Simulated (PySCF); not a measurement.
Level of theory: PBE-D3(BJ)/def2-TZVP // B3LYP-D3(BJ)/def2-TZVP run with PySCF 2.14.0. Isolated molecules, 0 K electronic values unless said otherwise. 

Reference species (SMILES): `C1=CCC1` (neutral, multiplicity 1).

* **dipole moment**: 0.19 D
* **HOMO**: -6.05 eV
* **HOMO–LUMO gap**: 5.48 eV
* **LUMO**: -0.57 eV

Changed species: `C1[C@H]2C[C@@H]12`.

Task: What does the change do to the dipole moment, HOMO, HOMO–LUMO gap and LUMO?

Result: the dipole moment rises to 0.72 D; the HOMO increases by 0.24 eV, to -5.81 eV; the HOMO–LUMO gap rises by 1.29 eV, to 6.77 eV; the LUMO rises to 0.96 eV. This positive LUMO is unbound, and its energy is set by the basis, which has no diffuse functions. The LUMO and gap of the changed species, and their shifts, therefore hold for def2-TZVP only and would be smaller with diffuse functions.
